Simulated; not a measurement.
Species: sum formula H5BSiO3, charge 0, multiplicity 1. 
Structure (B3LYP-D3(BJ)/def2-TZVP minimum search):
```
O
B 1 1.3589
O 2 1.3705 1 117.23
H 3 0.9598 2 115.93 1 180.00
O 2 1.3784 1 117.91 3 180.00
H 5 0.9599 2 116.65 1 -180.00
Si 1 1.6507 2 132.96 3 180.00
H 7 1.4772 1 106.69 2 -180.00
H 7 1.4802 8 109.65 1 -119.88
H 7 1.4802 8 109.65 9 -120.25
```
Charge 0, spin multiplicity 1.


Wanted: enthalpy of formation at 298 K (from the atomisation energy, B3LYP-D3(BJ)/def2-TZVP harmonic zero-point and thermal terms from the program, and the atoms' enthalpies of formation in the G2/97 table, which holds older values for B and Si; no spin-orbit terms, and no core term in the frozen-core levels), in kcal/mol. Valence correlation only, unless marked. Open shells are spin-unrestricted. No spin-orbit coupling. Non-relativistic unless marked X2C. The coupled-cluster limit lacks core correlation, which all-electron functionals hold. Basis-set limits of correlation are two-point, X^-3; Hartree-Fock from the larger set.

```
level           program  enthalpy of formation at 298 K (kcal/mol)
--------------  -------  -----------------------------------------
HF/cc-pV(D+d)Z  unnamed                                       30.9
```

Q: Estimate the value at CCSD(T)/CBS(aug-cc-pV(T+d)Z,aug-cc-pV(Q+d)Z) as computed with an electronic-structure code.

A: -249.3 kcal/mol
